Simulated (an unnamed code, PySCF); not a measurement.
Species: sum formula BNH, net charge 0, doublet state. It need not be the lowest isomer of its formula. SMILES: B=[N]
Geometry: optimised at B3LYP-D3(BJ)/def2-TZVP (unnamed code).


Property: enthalpy of formation at 298 K (from the atomisation energy, B3LYP-D3(BJ)/def2-TZVP harmonic zero-point and thermal terms from PySCF, and the atoms' enthalpies of formation in the G2/97 table, which holds older values for B and Si; no spin-orbit terms, and no core term in the frozen-core levels), in kcal/mol. Valence correlation only, unless marked. UHF or UKS for open shells. No spin-orbit coupling. Non-relativistic. The coupled-cluster limit lacks core correlation, which all-electron functionals hold. Basis-set limits of correlation are two-point, X^-3; Hartree-Fock from the larger set. [CCSD(T)-MP2]/basis is that difference in the basis named.

```
level                                                              program  enthalpy of formation at 298 K (kcal/mol)  minus last row
----------------------------------------------------------  --------------  -----------------------------------------  --------------
HF/aug-cc-pVTZ                                                     unnamed                                      165.4            72.0
PBE/def2-TZVPD                                                     unnamed                                       78.0           -15.4
PBE-D3(BJ)/def2-TZVPD                                      unnamed + dftd3                                       77.4           -16.0
BLYP/def2-TZVPD                                                    unnamed                                       80.0           -13.4
wB97M-V/def2-TZVPD                                                 unnamed                                       86.0            -7.4
B2GP-PLYP-D4/def2-TZVPD                                    unnamed + dftd4                                       91.5            -1.9
RI-MP2/CBS(def2-TZVPPD,def2-QZVPPD)                                unnamed                                       89.6            -3.8
SCS-MP2/def2-SVPD                                                  unnamed                                      101.1             7.7
CCSD(T)/6-31G                                                      unnamed                                      136.4            43.0
CCSD(T)/cc-pwCVTZ                                                  unnamed                                      101.4             8.0
CCSD(T)/def2-TZVPP                                                 unnamed                                      101.7             8.3
CCSD(T) with core electrons/cc-pwCVTZ                              unnamed                                       99.9             6.5
RI-MP2/CBS(def2-TZVPP,def2-QZVPP)+[CCSD(T)-MP2]/def2-QZVPP         unnamed                                       93.9             0.5
CCSD(T)/CBS(def2-TZVPPD,def2-QZVPPD)                               unnamed                                       93.9             0.5
CCSD(T)/CBS(aug-cc-pVTZ,aug-cc-pVQZ)                               unnamed                                       93.4             0.0
```
